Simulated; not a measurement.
in.yaml

```yaml
crystal:
  periodic: [false, false, false]
  atoms:
    - {symbol: B, position_ang: [-3.016231, 0.000000, 0.000000]}
    - {symbol: H, position_ang: [-3.612964, 1.033571, 0.000000]}
    - {symbol: H, position_ang: [-3.612964, -1.033571, 0.000000]}
    - {symbol: H, position_ang: [-1.706231, 0.000000, 0.000000]}
    - {symbol: Br, position_ang: [0.520769, 0.000000, 0.000000]}
basis:
  gaussian: {orbitals: cc-pVDZ}
correlation: {method: sc_nevpt2, electrons: outside_noble_gas, active_space: {window: {electrons: 3, orbitals: 3}}}
magnetization: {spin_polarized: true, initial_magnetization: 1}
```

```sh
$ dft run in.yaml --threads 1 --pin off --events-out ev --progress --plain --max-ram 2393MiB
```

(1) One thing in this input was set wrong on purpose, beside settings that are merely unusual. What is the gravest fault, and what does the program do?

## Answers

(1) Active space on unrestricted orbitals. How the run ends: refused.
```
Error: invalid value for `correlation.active_space`: it starts from restricted Hartree–Fock orbitals; set hamiltonian.xc: hf without magnetization.spin_polarized
```

The calculation behind this (5 atoms in its input) lasted 0.03 s of wall time on one thread of Intel Xeon 6975P-C. The host was shared with other jobs. The program was a development build.
